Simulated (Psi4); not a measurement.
**UHF/6-31+G(d) (Cholesky decomposition, Cartesian functions) run of C3H2O+ (SMILES O=C1[CH][CH+]1)**

Aim: the vertical doublet–quartet gap of C3H2O+ at UHF/6-31+G* (Cholesky decomposition, Cartesian functions), from 2 runs. 

The results are computed with Psi4 1.11.

1 further run of the same task is left out (set aside as unsound or not needed).

## (1) Starting point

C3H2O+: 6 atoms, total charge +1, spin state doublet. SMILES: `O=C1[CH][CH+]1`. The shape is that of a GFN2-xTB optimisation.

Bond lengths: O1–C2 1.155 Å, C2–C3 1.476 Å, C2–C4 1.472 Å, C3–C4 1.313 Å, C3–H5 1.077 Å, C4–H6 1.078 Å. Angles: O1–C2–C3 153.1°, O1–C2–C4 154.0°, C3–C2–C4 52.9°, C2–C3–C4 63.4°, C2–C4–C3 63.7°, C2–C3–H5 139.8°, C4–C3–H5 156.8°, C2–C4–H6 139.7°, C3–C4–H6 156.6°.

## (2) The polarisability at UHF/6-31+G(d) (Cholesky decomposition, Cartesian functions)

The input, calc.dat:

```
memory 1600 mb

molecule m {
  1 2
  O
  C 1 R2
  C 2 R3 1 A3
  C 3 R4 2 A4 1 D4
  H 3 R5 4 A5 2 D5
  H 4 R6 3 A6 5 D6

  R2 = 1.154865
  R3 = 1.476216
  A3 = 153.12332
  R4 = 1.312909
  A4 = 63.41256
  D4 = -179.79628
  R5 = 1.077293
  A5 = 156.7723
  D5 = 179.95101
  R6 = 1.07752
  A6 = 156.57638
  D6 = 0.1132
  units angstrom
  symmetry c1
}

set basis 6-31+G*
set reference uhf
set scf_type cd

e_tot = properties('scf', properties=['dipole_polarizabilities'])
```

Run with:

```bash
$ psi4 -n 1 calc.dat calc.out
```

calc.out:

```text
[...]
  Running in c1 symmetry.
[...]
  Nuclear repulsion =   96.138080972309027
[...]
  Multiplicity = 2
[...]
  Nalpha       = 14
  Nbeta        = 13
[...]
    Number of basis functions: 80
[...]
   @UHF iter   1:  -189.13028846062707   -3.13229e-01   4.65789e-03 DIIS/ADIIS
[...]
   @UHF iter  12:  -189.22736816240015   -5.72009e-08   8.57947e-07 DIIS
[...]
   @S^2 Observed:                7.913311175E-01
[...]
    Orbital Energies [Eh]
    ---------------------
    Alpha Occupied:
       1A    -20.965619     2A    -11.646010     3A    -11.595073
       4A    -11.593156     5A     -1.811185     6A     -1.506989
       7A     -1.102658     8A     -1.069945     9A     -1.013088
      10A     -0.994012    11A     -0.935582    12A     -0.882037
      13A     -0.730733    14A     -0.710331
    Alpha Virtual:
      15A     -0.135339    16A     -0.092399    17A     -0.077174
      18A     -0.075290    19A     -0.068156    20A     -0.048467
      21A     -0.039014    22A     -0.019404    23A     -0.005910
      24A      0.008148    25A      0.023120    26A      0.024564
[...]
  @UHF Final Energy:  -189.22736816240015
   => Energetics <=
    Nuclear Repulsion Energy =             96.1380809723090266
    One-Electron Energy =                -438.8588144563880746
    Two-Electron Energy =                 153.4933653216789082
    Total Energy =                       -189.2273681624001540
  UHF NO Occupations:
  HONO-2 :   12  A 1.9969979
  HONO-1 :   13  A 1.9850845
[...]
 Multipole Moments:
 ------------------------------------------------------------------------------------
     Multipole            Electronic (a.u.)      Nuclear  (a.u.)        Total (a.u.)
 ------------------------------------------------------------------------------------
 L = 1.  Multiply by 2.5417464519 to convert [e a0] to [Debye]
 Dipole X            :          0.0015039           -0.0018233           -0.0003193
 Dipole Y            :          0.0079000           -0.0155923           -0.0076924
 Dipole Z            :         -1.2758482            2.6870730            1.4112248
 Magnitude           :                                                    1.4112458
[...]
```

Run time: 2.6 s. Hardware: 1 thread of Intel Xeon 6975P-C (Granite Rapids), shared host; peak memory 0.2 GiB.

## (3) The quartet at the same level

The input, calc.dat:

```
memory 1600 mb

molecule mol {
  1 4
  O     -0.338490    -1.415120     1.349700
  C     -0.146290    -0.591130     0.563690
  C      0.723830     0.201520    -0.327270
  C     -0.555130     0.497920    -0.339020
  H      1.761050     0.280900    -0.607330
  H     -1.444970     1.025920    -0.639770
  symmetry c1
}

set basis 6-31+G*
set reference uhf
set scf_type cd

e_tot, wfn = properties('scf', properties=['dipole_polarizabilities'], return_wfn=True)
```

Run with:

```bash
$ psi4 -i calc.dat -o calc.out -n 1
```

calc.out:

```text
[...]
  Running in c1 symmetry.
[...]
  Nuclear repulsion =   96.138104527935454
[...]
  Multiplicity = 4
[...]
  Nalpha       = 15
  Nbeta        = 12
[...]
    Number of basis functions: 80
[...]
   @UHF iter   1:  -188.94895272500548   -1.31863e-01   4.22274e-03 ADIIS/DIIS
[...]
   @UHF iter  14:  -189.05900398258171   -3.40751e-08   5.30077e-07 DIIS
[...]
   @S^2 Observed:                3.901074940E+00
[...]
    Orbital Energies [Eh]
    ---------------------
    Alpha Occupied:
       1A    -21.027891     2A    -11.662209     3A    -11.569033
       4A    -11.567398     5A     -1.854149     6A     -1.554535
       7A     -1.132670     8A     -1.107727     9A     -1.021748
      10A     -1.019121    11A     -1.002565    12A     -0.889715
      13A     -0.867205    14A     -0.726505    15A     -0.549089
    Alpha Virtual:
      16A     -0.099961    17A     -0.094452    18A     -0.073902
      19A     -0.068368    20A     -0.054422    21A     -0.037084
      22A     -0.018542    23A     -0.012426    24A      0.000430
      25A      0.001615    26A      0.024888    27A      0.065523
[...]
  @UHF Final Energy:  -189.05900398258171
   => Energetics <=
    Nuclear Repulsion Energy =             96.1381045279354538
    One-Electron Energy =                -438.3783539395053026
    Two-Electron Energy =                 153.1812454289881202
    Total Energy =                       -189.0590039825817144
  UHF NO Occupations:
  HONO-2 :   13  A 1.0000000
  HONO-1 :   14  A 1.0000000
[...]
 Multipole Moments:
 ------------------------------------------------------------------------------------
     Multipole            Electronic (a.u.)      Nuclear  (a.u.)        Total (a.u.)
 ------------------------------------------------------------------------------------
 L = 1.  Multiply by 2.5417464519 to convert [e a0] to [Debye]
 Dipole X            :         -0.3032457            0.4626719            0.1594263
 Dipole Y            :         -1.2375951            1.9149945            0.6773994
 Dipole Z            :          1.1805648           -1.8273849           -0.6468201
 Magnitude           :                                                    0.9500857
[...]
```

Wall time 2.5 s (1 thread of Intel Xeon 6975P-C (Granite Rapids), shared host); peak memory 0.2 GiB.

## (4) Results

At UHF/6-31+G* (Cholesky decomposition, Cartesian functions):

```
                                        quantity          value
                           doublet: total energy  -189.22737 Eh
     doublet: HOMO energy (highest over α and β)      -19.33 eV
      doublet: LUMO energy (lowest over α and β)       -6.20 eV
                                   doublet: ⟨S²⟩          0.791
             doublet: mean static polarisability     27.2 bohr³
                           quartet: total energy  -189.05900 Eh
     quartet: HOMO energy (highest over α and β)      -14.94 eV
      quartet: LUMO energy (lowest over α and β)       -8.16 eV
                                   quartet: ⟨S²⟩          3.901
             quartet: mean static polarisability     26.3 bohr³
vertical energy of the quartet above the doublet       4.581 eV
```

What this shows: At this shape the quartet lies 4.58 eV (442 kJ/mol) above the doublet. ⟨S²⟩ (quartet) is 3.90 where a pure quartet has 3.75: the reference is spin-contaminated.
